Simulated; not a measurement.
The same path of CH6Si + H3P (12 atoms, charge 0, multiplicity 1) was run twice with different band settings. Lost on the way: Si1–C2, P9–H12. Made: Si1–P9, C2–H12.

These are results of RKS B3LYP-D4/def2-SVP, not measurements.

Relaxed end points:

```xyz
12
Properties=species:S:1:pos:R:3
Si 0.427 -0.079 0.105
C 0.581 -0.182 1.983
H -0.400 -0.366 2.448
H 1.258 -1.000 2.276
H 0.984 0.757 2.395
H 1.764 0.148 -0.520
H -0.473 1.046 -0.290
H -0.142 -1.345 -0.445
P -3.471 0.686 0.928
H -2.801 -0.565 0.758
H -4.387 0.152 1.889
H -2.557 1.130 1.932
```

```xyz
12
Properties=species:S:1:pos:R:3
Si -0.609 0.069 -0.709
C 0.040 -0.080 3.157
H 0.861 -0.168 3.883
H 0.134 -0.875 2.403
H 0.092 0.902 2.664
H 0.514 0.899 -0.189
H -0.660 0.206 -2.194
H -0.353 -1.361 -0.366
P -2.565 0.889 0.129
H -3.345 -0.186 -0.401
H -2.403 0.265 1.404
H -0.923 -0.177 3.677
```

Common settings: movable images 9; climbing image yes; spring 5.0 eV/Å²; optimiser quadratic models (default); force threshold 0.05 eV/Å; iteration limit 60; end points relaxed.

| run | start path |
| --- | --- |
| 1 | through a guess of the saddle point |
| 2 | straight line |

Task: What does each run give, and how far can it be trusted?

Result: Run 1: converged after 36 iterations, highest image 3.220 eV above the first end. Beside the main top the profile has a ripple of under 15 meV (maxima at images 4, 8), which may be a very shallow well or noise. A structure lower than the first end lies on the path between it and the top, so the climb from that side starts below the end, which may itself be a saddle point or a shallow side well. Neighbouring images differ by up to 2.9 eV, so the band resolves the path poorly. A vibrational analysis at the climbing image gives one clearly imaginary mode, 1411i cm⁻¹: a first-order saddle point.
Run 2: converged after 56 iterations, highest image 3.217 eV above the first end. Beside the main top the profile has a ripple of under 15 meV (maxima at images 4, 8), which may be a very shallow well or noise. A structure lower than the first end lies on the path between it and the top, so the climb from that side starts below the end, which may itself be a saddle point or a shallow side well. Neighbouring images differ by up to 3.0 eV, so the band resolves the path poorly. The order of the stationary point at the top wasn't checked.
The orbitals stay closed-shell, which can raise the energy where a bond breaks towards radicals; this wasn't checked here.

Wall-clock times: B3LYP-D4/def2-SVP relaxation (2 runs, 12 atoms), 29 to 32 s each; B3LYP-D4/def2-SVP vibrational analysis, 80 s; B3LYP-D4/def2-SVP path search (2 runs, 12 atoms), 8 to 12 min each. They ran on 2 threads of Arm Neoverse V2. Launch command: `dft run input.yaml --threads 2 --pin off --max-ram 3072MiB --backend cpu --events-out ev --progress --plain --runs-dir out`. This isn't a like-for-like benchmark. The hosts were shared with other jobs. The program was a development build.
